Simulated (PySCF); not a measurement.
Work out the structure from these simulated measurements.

Elements present: C, Cl, H and S. Monoisotopic mass: 117.9644 u.

| Property | Result |
| --- | --- |
| Dipole | 1.58 D [B97-2/pcSseg-2] |
| NMR, other nuclei | isotropic shieldings of nuclei other than C and H, by class: 256 (1 S), 750 (1 Cl) ppm [GIAO B97-2/pcSseg-2] |
| 13C NMR | chemical shifts (computed TMS as zero) by class: 146.2 (1 C), 132.4 (1 C), 132.3 (1 C), 130.9 (1 C) ppm [GIAO B97-2/pcSseg-2] |
| 1H NMR | chemical shifts (computed TMS as zero) by class: 7.12 (1 H), 7.11 (1 H), 7.11 (1 H) ppm [GIAO B97-2/pcSseg-2] |
| Rotational structure | rotational constants A, B, C: 5.462, 1.888, 1.403 GHz [PBE0-D3(BJ)/def2-TZVP] |

The electronic properties come from PySCF, for the isolated species, density fitting. Levels stand in brackets. Isolated species at its PBE0-D3(BJ)/def2-TZVP geometry, gas phase. NMR classes are plain means over equivalent atoms (diastereotopic ones count apart unless rotation or inversion swaps them), as if these changed places fast.

Question: Which formula fits the mass and the elements?

Answer: C4H3ClS (calculated 117.9644). No other formula that holds each of these elements comes within 0.0003 u with a fitting electron parity and a possible valence count.

Question: Give a SMILES that accounts for the data.

Answer: Numbering: `[Cl:1][c:2]1[cH:3][cH:4][cH:5][s:6]1`. Its formula, C4H3ClS, gives 3 degrees of unsaturation: 1 ring and 2 π bonds in the structure found (Kekulé form). 4 carbons fall into 4 classes; from least to most shielded: aromatic C–Cl carbon [C2] (146.2 ppm), aromatic CH carbon [C3] (132.4 ppm), aromatic CH carbon [C4] (132.3 ppm), aromatic CH next to a ring sulfur [C5] (130.9 ppm). Hydrogen classes from least to most shielded: 1 H on an aromatic CH next to a ring sulfur, C5 (7.12 ppm), 1 H on an aromatic CH carbon, C3 (7.11 ppm), 1 H on an aromatic CH carbon, C4 (7.11 ppm). The other shieldings belong to: 256 ppm, thiophene-type sulfur [S6]; 750 ppm, aryl chlorine [Cl1]. The optimised geometry has point group Cs and is an asymmetric top. Structure: 2-chlorothiophene, `Clc1cccs1`. Computed isomers that give other values at the same levels: `Clc1ccsc1` (13C chemical shifts (computed TMS as zero) by class: 138.5 (1 C), 134.6 (1 C), 132.9 (1 C), 127.3 (1 C) ppm). The assignments are read from this structure; whether some other isomer fits the data as well wasn't checked.

Wall time of the runs with 9 atoms in the input: B97-2/pcSseg-2 NMR shielding (2 runs), 51 to 54 s each; PBE0-D3(BJ)/def2-TZVP geometry optimisation, 4.3 min. They ran on one thread of Arm Neoverse N1. This isn't a like-for-like benchmark. The hosts were shared with other jobs.
